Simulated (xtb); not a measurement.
H₂O₂, charge -1, doublet, at the geometry of the source list (a state made from the parent by changing its charge; the spin is typed, not shown lowest). Base run: GFN2-xTB in xtb 6.7.1.

Here is a job for xtb.
```
$ xtb mol.xyz --gfn 2 --chrg -1 --uhf 1 --json

# file mol.xyz
4

O     -0.63540000     0.00540000     0.31800000
O      0.63520000     0.01270000    -0.31820000
H     -1.23890000    -0.02600000    -0.43600000
H      1.23910000     0.00790000     0.43620000
```

Variants of this job, named by their change:

| change | ΔE vs base (mEh) | G_solv (kcal/mol) | SCF cycles |
|---|---|---|---|
| base | 0.000 | - | 9 |
| alpb = toluene | -100.8 | -63.41 | 9 |
| gbsa = toluene | -107.7 | -67.85 | 9 |
| etemp = 10000 | -3.428 | - | 9 |
| etemp = 3000 | 0.000 | - | 9 |
| gbsa = chcl3 | -115.2 | -73.02 | 9 |
| etemp = 5000 | -0.050 | - | 9 |
| file = coord | 0.000 | - | 9 |

ALPB and GBSA are two models with their own fitted parameters for each solvent, which aren't always the measured dielectric constant.
